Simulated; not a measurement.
# Interaction energy ladder

The pair of C2H4 (SMILES C=C, atoms 1–6) and HCN (SMILES C#N, atoms 7–9), both closed shells, in one local arrangement (a lower one may exist), relaxed at PBE0-D4/def2-TZVP:

```json
{"atom": "C1", "x (Å)": "0.5755", "y (Å)": "0.4145", "z (Å)": "-1.1866"}
{"atom": "C2", "x (Å)": "-0.6007", "y (Å)": "-0.1939", "z (Å)": "-1.2318"}
{"atom": "H3", "x (Å)": "1.5060", "y (Å)": "-0.1387", "z (Å)": "-1.2584"}
{"atom": "H4", "x (Å)": "0.6559", "y (Å)": "1.4920", "z (Å)": "-1.0885"}
{"atom": "H5", "x (Å)": "-1.5314", "y (Å)": "0.3605", "z (Å)": "-1.1720"}
{"atom": "H6", "x (Å)": "-0.6813", "y (Å)": "-1.2702", "z (Å)": "-1.3427"}
{"atom": "C7", "x (Å)": "0.0251", "y (Å)": "-0.2193", "z (Å)": "2.4029"}
{"atom": "N8", "x (Å)": "0.0358", "y (Å)": "-0.3195", "z (Å)": "3.5446"}
{"atom": "H9", "x (Å)": "0.0150", "y (Å)": "-0.1255", "z (Å)": "1.3326"}
```

Computed with an electronic-structure code (basis: def2-TZVPPD, with def2-QZVPPD for the basis limit); correlated methods freeze the cores. B3LYP uses VWN-RPA correlation. Extrapolation: Hartree–Fock as exp(−7.88 √X), correlation as X^−2.97. Interaction energies count from these two fragments, frozen as in the pair, with the counterpoise correction; negative means bound.

(1) What is the interaction energy by CCSD(T) at an estimated basis limit (MP2 extrapolated from triple and quadruple zeta, plus CCSD(T) − MP2 in triple zeta)? (An estimate is asked for; the value comes from the calculation.)

The T1 diagnostic stays at or below 0.015.

Results:

(1) By the calculation: -2.38 kcal/mol. Hartree–Fock alone gives -1.24 kcal/mol at the basis limit. It counts from the two fragments frozen as in the pair.

The same quantity by other methods in triple zeta, and each one's difference from that estimate:
```json
{"method": "PBE-D4", "E_int (kcal/mol)": "-2.74", "difference": "-0.36"}
{"method": "revPBE-D4", "E_int (kcal/mol)": "-2.35", "difference": "0.03"}
{"method": "BLYP-D4", "E_int (kcal/mol)": "-2.22", "difference": "0.16"}
{"method": "r2SCAN-D4", "E_int (kcal/mol)": "-2.43", "difference": "-0.05"}
{"method": "B97M-V", "E_int (kcal/mol)": "-2.41", "difference": "-0.03"}
{"method": "PBE0-D4", "E_int (kcal/mol)": "-2.81", "difference": "-0.43"}
{"method": "B3LYP-D4", "E_int (kcal/mol)": "-2.49", "difference": "-0.11"}
{"method": "HSE06-D4", "E_int (kcal/mol)": "-2.81", "difference": "-0.43"}
{"method": "wB97X-V", "E_int (kcal/mol)": "-2.50", "difference": "-0.11"}
{"method": "wB97M-V", "E_int (kcal/mol)": "-2.48", "difference": "-0.09"}
{"method": "B2PLYP", "E_int (kcal/mol)": "-1.89", "difference": "0.49"}
{"method": "HF", "E_int (kcal/mol)": "-1.24", "difference": "1.14"}
{"method": "MP2", "E_int (kcal/mol)": "-2.37", "difference": "0.01"}
{"method": "CCSD", "E_int (kcal/mol)": "-1.99", "difference": "0.39"}
{"method": "CCSD(T)", "E_int (kcal/mol)": "-2.18", "difference": "0.20"}
```
Differences are method less estimate.

Basis-set superposition shift (counterpoise-corrected less uncorrected): CCSD(T) 0.39; MP2 0.41; HF 0.06; PBE0-D4 0.08; wB97M-V 0.09 kcal/mol.

For scale, one of the runs: CCSD(T)/def2-TZVPPD, 233 basis functions, launched by `dft run in.yaml --threads 4 --pin off --events-out ev --progress --plain --max-ram 9574MiB`. The run took 71 s on 4 CPU threads of an Arm Neoverse V1 (shared host), with 4.3 GiB of host memory at its peak.
